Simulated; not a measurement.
Chalcopyrite AgAlSe₂, treated with r²SCAN-D4 (plane waves, PAW).

Run with plane-wave cutoff 560 eV, 8×8×8 k mesh, Fermi–Dirac smearing 0.01 eV, no spin polarisation, scalar-relativistic PAW data made under PBE.

A third-order Birch–Murnaghan fit to the energies gives V0 = 24.310 Å³/atom, B0 = 61.0 GPa, B′ = 4.6.

```tsv
V (Å³/atom)	P (GPa)
23.338	?
23.824	1.293
24.311	-0.001
24.797	?
25.283	?
```

Estimate the withheld pressures from this fit; the answers are the runs' own values.


- 23.338, P (GPa): 2.732
- 24.797, P (GPa): -1.157
- 25.283, P (GPa): -2.186

The formula P = (3/2) B0 (x^(7/3) − x^(5/3)) [1 + (3/4)(B′ − 4)(x^(2/3) − 1)] with x = V0/V meets the computed pressures within 0.01 GPa when these rounded values are put in.

Shape and atoms are relaxed at each volume.

Note: the bulk modulus comes from volumes at which shape and atoms were relaxed.

Static lattice: no zero-point or thermal effects.

The program is a quantum-chemistry and plane-wave code.
